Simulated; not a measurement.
Molecule: sum formula AlNH2F2 (charge 0, singlet). 
Coordinates optimised at B3LYP-D3(BJ)/def2-TZVP:
```xyz
6

N     -1.6977    -0.1534    -0.0220
Al     0.0437     0.0040     0.0006
F      0.7548     1.4844    -0.0977
F      1.0059    -1.3253     0.1205
H     -2.3392     0.6196    -0.0934
H     -2.1919    -1.0290     0.0347
```
Charge 0, spin multiplicity 1.


Wanted: enthalpy of formation at 298 K (from the atomisation energy, B3LYP-D3(BJ)/def2-TZVP harmonic zero-point and thermal terms from the program, and the atoms' enthalpies of formation in the G2/97 table; no spin-orbit terms, and no core term in the frozen-core levels), in kcal/mol. Valence correlation only, unless marked. UHF or UKS for open shells. Spin-orbit coupling is left out. No relativistic terms. The coupled-cluster limit lacks core correlation, which all-electron functionals hold. Basis-set limits of correlation are two-point, X^-3; Hartree-Fock from the larger set (for Q and 5 zeta extrapolated as (X+1)exp(-9√X)).

```tsv
level	program	enthalpy of formation at 298 K (kcal/mol)	minus last row
HF/aug-cc-pV(T+d)Z	unnamed code	-55.0	164.4
revPBE-D3(BJ)/def2-TZVPD	unnamed code + dftd3	-200.7	18.7
revPBE-D4/def2-TZVPD	unnamed code + dftd4	-202.4	17.0
PBE0/STO-3G	unnamed code	-217.6	1.8
RI-MP2/aug-cc-pV(Q+d)Z	unnamed code	-235.5	-16.1
RI-MP2/CBS(cc-pV(T+d)Z,cc-pV(Q+d)Z)	unnamed code	-240.1	-20.7
CCSD(T)/aug-cc-pV(T+d)Z	unnamed code	-204.5	14.9
CCSD(T)/cc-pwCVTZ	unnamed code	-200.2	19.2
CCSD(T) with core electrons (1s frozen past Ne)/cc-pwCVTZ	unnamed code	-200.3	19.1
CCSD(T)/CBS(cc-pV(Q+d)Z,cc-pV(5+d)Z)	unnamed code	-219.4	0.0
```
